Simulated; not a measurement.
Compare A (`C/C(C=O)=C\Cl`) with its isomer B (`OC1=C(CCl)C1`).

Isolated molecules relaxed with PBE0-D4/def2-TZVP; ΔE leaves out vibrations. CBS: MP2 limit from def2 TZ/QZ plus the TZ coupled-cluster correction, frozen cores. Functionals use def2-TZVPP. B3LYP here is the variant with VWN-RPA as its local correlation; programs differ in this. Each species was taken in one conformer, which may not be the lowest.

A:

```xyz
11

C    -0.958   -0.855    0.411
C     0.095    0.099   -0.022
C     0.746   -0.128   -1.322
O     0.474   -1.044   -2.056
C     0.531    1.168    0.649
Cl   -0.041    1.671    2.175
H    -0.552   -1.869    0.442
H    -1.770   -0.872   -0.320
H    -1.359   -0.597    1.389
H     1.525    0.615   -1.597
H     1.308    1.810    0.250
```

B:

Z-matrix (Å, degrees):
```
C
Cl 1 1.806
C 1 1.455 2 111.6
H 1 1.088 2 106.6 3 121.8
H 1 1.090 2 105.3 3 -121.8
C 3 1.289 1 153.7 2 109.4
C 3 1.524 1 143.6 2 -64.4
O 6 1.325 3 148.7 1 4.0
H 7 1.093 3 118.9 1 70.8
H 7 1.094 3 119.8 1 -76.8
H 8 0.963 6 108.8 3 178.1
```

**Question.** Which isomer does CCSD(T)/CBS put lower? Give the gap. (Best estimate.)

**Answer.** The program gave: A, by 188.5 kJ/mol.

**Question.** Give E(B) − E(A) in kJ/mol with CCSD/def2-TZVPP, B3LYP-D4, B2PLYP, PBE-D4, MP2/def2-TZVPP, PBE0-D4, B3LYP. (Best estimate.)

**Answer.** The program gave: CCSD/def2-TZVPP 190.2, B3LYP-D4 195.7, B2PLYP 194.0, PBE-D4 179.8, MP2/def2-TZVPP 184.9, PBE0-D4 174.3, B3LYP 192.6. None reverses the order clearly.

Largest T1 diagnostic: 0.013.

The D4 term adds +3.1 kJ/mol with B3LYP and +1.5 kJ/mol with PBE0; it sums over pairs of atoms, weighted by their polarisabilities, and B3LYP, whose exchange is more repulsive, gets the larger term. In def2-TZVPP, CCSD(T) changes the Hartree–Fock value by −9.0 kJ/mol (the triples alone add +2.5 kJ/mol) and MP2 changes it by −16.7 kJ/mol.

Wall-clock times of runs on species here (11 atoms): PBE-D4/def2-TZVPP single point (2 runs), 2.7 to 3.1 s each; PBE0-D4/def2-TZVPP single point (2 runs), 3.2 to 3.7 s each; B3LYP-D4/def2-TZVPP single point (2 runs), 5.5 to 6 s each; PBE0-D4/def2-TZVP relaxation (2 runs), 37 to 67 s each; CCSD(T)/def2-TZVPP single point (2 runs), 4.3 to 4.7 min each. They ran on 4 threads of Arm Neoverse V1. The hosts were shared with other jobs. The program was a development build.
